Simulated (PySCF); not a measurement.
# C2H2ClNO (SMILES [H]/N=C(\Cl)C=O): levels of theory compared

Wanted: a comparison of 5 runs (HF/STO-3G, HF/3-21G, HF/def2-SVP, PBE0/STO-3G, PBE0/cc-pVTZ) of C2H2ClNO. The job is set up through a Python script.

The calculation is run with PySCF 2.14.0.

### 1 The system as given

The species is C2H2ClNO (7 atoms), meant as a singlet with charge 0. SMILES: `[H]/N=C(\Cl)C=O`. Geometry: relaxed at PBE0-D4/def2-TZVP. This is one conformer, not always the lowest.

Bond lengths: N1–C2 1.252 Å, C2–Cl3 1.734 Å, C2–C4 1.507 Å, C4–O5 1.193 Å, N1–H6 1.018 Å, C4–H7 1.106 Å. Angles: N1–C2–Cl3 126.4°, N1–C2–C4 118.2°, Cl3–C2–C4 115.4°, C2–C4–O5 124.4°, C2–N1–H6 113.4°, C2–C4–H7 111.7°, O5–C4–H7 123.9°.

### 2 Energy and forces at HF/STO-3G (run 1)

The input, input.py:

```python
# N=C(Cl)C=O
from pyscf import gto, scf

mol = gto.Mole()
mol.atom = [
    ('N', (-0.829300, 0.990200, 0.522700)),
    ('C', (-0.020100, 0.045300, 0.378000)),
    ('Cl', (0.788500, -0.819800, 1.644400)),
    ('C', (0.303600, -0.408100, -1.022200)),
    ('O', (1.056700, -1.295000, -1.285900)),
    ('H', (-0.994700, 1.236400, 1.496800)),
    ('H', (-0.243500, 0.183000, -1.779500)),
]
mol.basis = 'sto-3g'
mol.max_memory = 1860
mol.verbose = 4
mol.build()

calc0 = scf.RHF(mol)
calc0.conv_tol = 1e-10
calc0.kernel()
if not calc0.converged:
    calc0 = calc0.newton().run(calc0.mo_coeff, calc0.mo_occ)

e_tot = calc0.e_tot
print(f'total energy: {e_tot:.8f} hartree')
grad = calc0.nuc_grad_method().kernel()
dip = calc0.dip_moment()
pop, q = calc0.mulliken_pop()
```

On the command line:

```bash
$ OMP_NUM_THREADS=1 python input.py
```

The log of the run:

```text
PySCF version 2.14.0

[... 63 lines left out ...]
converged SCF energy = -658.055692480615
total energy: -658.05569248 hartree
[... 13 lines left out ...]
Dipole moment(X, Y, Z, Debye): -1.09031,  1.27304,  0.18504
 ** Mulliken pop  **
pop of  0 N 1s            1.99624
pop of  0 N 2s            1.65211
pop of  0 N 2px           1.13701
pop of  0 N 2py           1.14480
pop of  0 N 2pz           1.34810
pop of  1 C 1s            1.99348
pop of  1 C 2s            1.13744
pop of  1 C 2px           0.92592
pop of  1 C 2py           0.91407
pop of  1 C 2pz           0.88782
pop of  2 Cl 1s           1.99997
pop of  2 Cl 2s           1.99886
pop of  2 Cl 3s           1.95371
pop of  2 Cl 2px          1.99708
pop of  2 Cl 2py          1.99678
pop of  2 Cl 2pz          1.99373
pop of  2 Cl 3px          1.80900
pop of  2 Cl 3py          1.79059
pop of  2 Cl 3pz          1.58641
pop of  3 C 1s            1.99358
pop of  3 C 2s            1.11051
pop of  3 C 2px           0.90300
pop of  3 C 2py           0.88986
pop of  3 C 2pz           0.94184
pop of  4 O 1s            1.99802
pop of  4 O 2s            1.86446
pop of  4 O 2px           1.20924
pop of  4 O 2py           1.24191
pop of  4 O 2pz           1.86309
pop of  5 H 1s            0.80322
pop of  6 H 1s            0.91814
 ** Mulliken atomic charges  **
charge of    0N =     -0.27825
charge of    1C =      0.14127
charge of    2Cl =     -0.12614
charge of    3C =      0.16121
charge of    4O =     -0.17673
charge of    5H =      0.19678
charge of    6H =      0.08186
```

Run time: 3.9 s. Hardware: 1 thread of Intel Xeon at 2.50GHz (Skylake/Cascade Lake), shared host; peak memory 0.12 GiB.

### 3 Energy and forces at HF/3-21G (run 2)

The input, run.py:

```python
import pyscf.grad
from pyscf import gto

mol = gto.Mole()
mol.atom = [
    ('N', (-0.829300, 0.990200, 0.522700)),
    ('C', (-0.020100, 0.045300, 0.378000)),
    ('Cl', (0.788500, -0.819800, 1.644400)),
    ('C', (0.303600, -0.408100, -1.022200)),
    ('O', (1.056700, -1.295000, -1.285900)),
    ('H', (-0.994700, 1.236400, 1.496800)),
    ('H', (-0.243500, 0.183000, -1.779500)),
]
mol.verbose = 4
mol.basis = '3-21g'
mol.charge = 0
mol.max_memory = 1860
mol.spin = 0
mol.build()

mf = mol.RHF()
mf.conv_tol = 1e-10
mf.kernel()
if not mf.converged:
    mf = mf.newton().run(mf.mo_coeff, mf.mo_occ)

energy = mf.e_tot
print('E = %.10f Eh' % energy)
grad = mf.Gradients().kernel()
dip = mf.dip_moment()
pop, q = mf.mulliken_pop()
```

On the command line:

```bash
$ OMP_NUM_THREADS=1 python run.py
```

The log of the run:

```text
PySCF version 2.14.0

[... 65 lines left out ...]
converged SCF energy = -662.297845078604
[... 14 lines left out ...]
Dipole moment(X, Y, Z, Debye): -1.51144,  1.80012,  0.88618
[... 22 lines left out ...]
pop of  2 Cl 4s           0.80999
pop of  2 Cl 2px          1.96972
pop of  2 Cl 2py          1.96950
pop of  2 Cl 2pz          1.96606
pop of  2 Cl 3px          1.04109
pop of  2 Cl 3py          1.03635
pop of  2 Cl 3pz          0.94750
pop of  2 Cl 4px          0.73776
pop of  2 Cl 4py          0.71709
pop of  2 Cl 4pz          0.52679
pop of  3 C 1s            1.98753
pop of  3 C 2s            0.42658
pop of  3 C 3s            0.74095
pop of  3 C 2px           0.47157
pop of  3 C 2py           0.51299
pop of  3 C 2pz           0.56651
pop of  3 C 3px           0.31235
pop of  3 C 3py           0.25988
pop of  3 C 3pz           0.33055
pop of  4 O 1s            1.98730
pop of  4 O 2s            0.43546
pop of  4 O 3s            1.55037
pop of  4 O 2px           0.59406
pop of  4 O 2py           0.61875
pop of  4 O 2pz           0.85594
pop of  4 O 3px           0.74108
pop of  4 O 3py           0.74464
pop of  4 O 3pz           0.96150
pop of  5 H 1s            0.45022
pop of  5 H 2s            0.21528
pop of  6 H 1s            0.46796
pop of  6 H 2s            0.27862
 ** Mulliken atomic charges  **
charge of    0N =     -0.58773
charge of    1C =     -0.08016
charge of    2Cl =      0.17801
charge of    3C =      0.39108
charge of    4O =     -0.48912
charge of    5H =      0.33450
charge of    6H =      0.25342
```

It took 3.9 s on 1 thread of Intel Xeon at 2.50GHz (Skylake/Cascade Lake), shared host; peak memory 0.12 GiB.

Runs 3 to 4 aren't shown in full; the table further down has their settings and results.

### 4 Energy and forces at PBE0/cc-pVTZ (run 5)

The input, calc.py:

```python
from pyscf import gto, dft

molecule = gto.M(
    atom='''
N     -1.567150     1.871207     0.987760
C     -0.037983     0.085605     0.714316
Cl     1.490049    -1.549197     3.107466
C      0.573721    -0.771197    -1.931678
O      1.996874    -2.447195    -2.429999
H     -1.879711     2.336457     2.828542
H     -0.460148     0.345820    -3.362768
''',
    spin=0,
    basis='cc-pvtz',
    max_memory=1860,
    verbose=4,
    charge=0,
    unit='bohr',
)

mf = dft.RKS(molecule)
mf.xc = 'pbe0'
mf.conv_tol = 1e-10
mf.grids.level = 5
mf.kernel()
if not mf.converged:
    mf = mf.newton().run(mf.mo_coeff, mf.mo_occ)

etot = mf.e_tot
print('E(%s) = %.9f' % ('PBE0', etot))
grad = mf.nuc_grad_method().kernel()
mf.analyze()
```

On the command line:

```bash
$ OMP_NUM_THREADS=1 python calc.py
```

The log of the run:

```text
PySCF version 2.14.0

[... 106 lines left out ...]
MO #6   energy= -9.56436688594455  occ= 2
[... 15 lines left out ...]
MO #22  energy= -0.335070276196505 occ= 2
[... 15 lines left out ...]
MO #38  energy= 0.356028208357479  occ= 0
[... 15 lines left out ...]
MO #54  energy= 0.709679550936126  occ= 0
[... 15 lines left out ...]
MO #70  energy= 1.28803799881837   occ= 0
[... 15 lines left out ...]
MO #86  energy= 1.99712558095375   occ= 0
[... 15 lines left out ...]
MO #102 energy= 2.39532673574601   occ= 0
[... 15 lines left out ...]
MO #118 energy= 3.10939120679786   occ= 0
[... 15 lines left out ...]
MO #134 energy= 3.73282869087308   occ= 0
[... 15 lines left out ...]
MO #150 energy= 4.64555949795681   occ= 0
[... 15 lines left out ...]
MO #166 energy= 5.68500751834042   occ= 0
[... 15 lines left out ...]
MO #182 energy= 13.8555618078284   occ= 0
[... 153 lines left out ...]
pop of  4 O 4f+1          0.00013
pop of  4 O 4f+2          0.00003
pop of  4 O 4f+3          0.00034
pop of  5 H 1s            0.73739
pop of  5 H 2s            0.00895
pop of  5 H 3s            0.00441
pop of  5 H 2px           0.00149
pop of  5 H 2py           0.00161
pop of  5 H 2pz           0.00100
pop of  5 H 3px           0.00008
pop of  5 H 3py           0.00010
pop of  5 H 3pz           0.00029
pop of  5 H 3dxy          0.00003
pop of  5 H 3dyz          0.00005
pop of  5 H 3dz^2         0.00008
pop of  5 H 3dxz          0.00004
pop of  5 H 3dx2-y2       0.00003
pop of  6 H 1s            0.88009
pop of  6 H 2s            0.00838
pop of  6 H 3s            0.00337
pop of  6 H 2px           0.00043
pop of  6 H 2py           0.00058
pop of  6 H 2pz           0.00121
pop of  6 H 3px           0.00026
pop of  6 H 3py           0.00033
pop of  6 H 3pz           0.00026
pop of  6 H 3dxy          0.00004
pop of  6 H 3dyz          0.00012
pop of  6 H 3dz^2         0.00004
pop of  6 H 3dxz          0.00011
pop of  6 H 3dx2-y2       0.00001
 ** Mulliken atomic charges  **
charge of    0N =     -0.34645
charge of    1C =      0.11591
charge of    2Cl =     -0.04539
charge of    3C =      0.26189
charge of    4O =     -0.33520
charge of    5H =      0.24445
charge of    6H =      0.10478
Dipole moment(X, Y, Z, Debye): -1.10912,  1.33954,  0.98052
```

Run time: 4.1 min. Hardware: 1 thread of Intel Xeon at 2.50GHz (Skylake/Cascade Lake), shared host; peak memory 2.5 GiB.

### 5 Overview of the runs

```tsv
run	level	integration grid	energy (Eh)	dipole moment (D)	HOMO energy (eV)	LUMO energy (eV)	wall time
1	HF/STO-3G	–	-658.055692	1.69	-9.86	5.10	3.9 s
2	HF/3-21G	–	-662.297845	2.51	-11.97	1.81	3.9 s
3	HF/def2-SVP	–	-665.372149	2.35	-12.13	1.70	15 s
4	PBE0/STO-3G	5	-659.455496	1.53	-5.51	0.20	21 s
5	PBE0/cc-pVTZ	5	-667.270121	2.00	-8.26	-2.62	4.1 min
```

### 6 Results

| quantity | value |
| --- | --- |
| run 5: total energy | -667.27012 Eh |
| run 5: dipole moment | 2.00 D |
| run 5: HOMO energy | -8.26 eV |
| run 5: LUMO energy | -2.62 eV |
| run 5: HOMO–LUMO gap | 5.64 eV |
| run 5: largest force on an atom | 0.140 eV/Å |

What this shows: The dipole moment (its size) runs from 1.53 D (PBE0/STO-3G) to 2.51 D (HF/3-21G). The two ends differ in method and basis. The HOMO–LUMO gap runs from 5.64 eV (PBE0/cc-pVTZ) to 14.96 eV (HF/STO-3G). In runs 1, 4 the basis is minimal, so the values are rough. All runs together took 4.8 min, the longest 4.1 min.
